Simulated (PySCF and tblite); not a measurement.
Values are calculated unless marked as measured or tabulated.
C3H6O, numbered as in [CH3:1][CH2:2][CH:3]=[O:4].

Free energies: PBE0-D3(BJ)/def2-TZVP (IEF-PCM, chloroform) on GFN2-xTB structures plus GFN2-xTB thermal terms, symmetry and mirror images included. Conformers within 3 kcal/mol (GFN2-xTB free energy) were kept, 10 at most. Couplings: B3LYP/pcJ-1 (gas phase; spin-dipole term only for pairs with B, N, F, Si or P). Couplings are for ¹³C, ¹H, ¹⁷O. Codes: tblite and PySCF.

Torsions listed: C1–C2–C3–O4. Of a mirror pair one member is shown.

| conformer | shape | weight % |
| --- | --- | --- |
| 1 | 0° | 72.2 |
| 2 | 140° | 27.8 |

Q: Give the couplings in each conformer and the averages at 298.15 K (pairs that fast motion interchanges averaged).

A: 
| coupling | pairs | 1 | 2 | average (Hz) |
| --- | --- | --- | --- | --- |
| ¹J(C1,C2) | 1 | 35.1 | 34.1 | 34.8 |
| ³J(C1,O4) | 1 | -1.6 | -1.1 | -1.4 |
| ¹J(C1,H1) | 3 | 134.4 | 133.8 | 134.2 |
| ²J(C1,H2) | 2 | -3.1 | -3.8 | -3.3 |
| ³J(C1,H3) | 1 | 3.5 | 2.2 | 3.1 |
| ¹J(C2,C3) | 1 | 40.4 | 42.0 | 40.9 |
| ²J(C2,O4) | 1 | 0.7 | 0.0 | 0.5 |
| ²J(H1,C2) | 3 | -3.7 | -3.5 | -3.6 |
| ¹J(C2,H2) | 2 | 131.8 | 133.5 | 132.3 |
| ²J(C2,H3) | 1 | 27.3 | 27.9 | 27.4 |
| ¹J(C3,O4) | 1 | 32.9 | 33.2 | 33.0 |
| ³J(H1,C3) | 3 | 5.3 | 7.3 | 5.9 |
| ²J(H2,C3) | 2 | -4.9 | -6.2 | -5.3 |
| ¹J(C3,H3) | 1 | 170.0 | 169.6 | 169.9 |
| ³J(H2,O4) | 2 | -2.0 | -1.9 | -2.0 |
| ²J(H3,O4) | 1 | -4.4 | -3.9 | -4.2 |
| ²J(H1,H1) | 3 | -13.7 | -13.7 | -13.7 |
| ³J(H1,H2) | 6 | 7.3 | 8.4 | 7.6 |
| ²J(H2,H2) | 1 | -21.2 | -16.7 | -19.9 |
| ³J(H2,H3) | 2 | 0.5 | 3.4 | 1.3 |

Run time: the calculation behind this (10 atoms in its input) needed 34 s of wall time on one thread of Arm Neoverse V1. The host was shared with other jobs, which can slow a run.
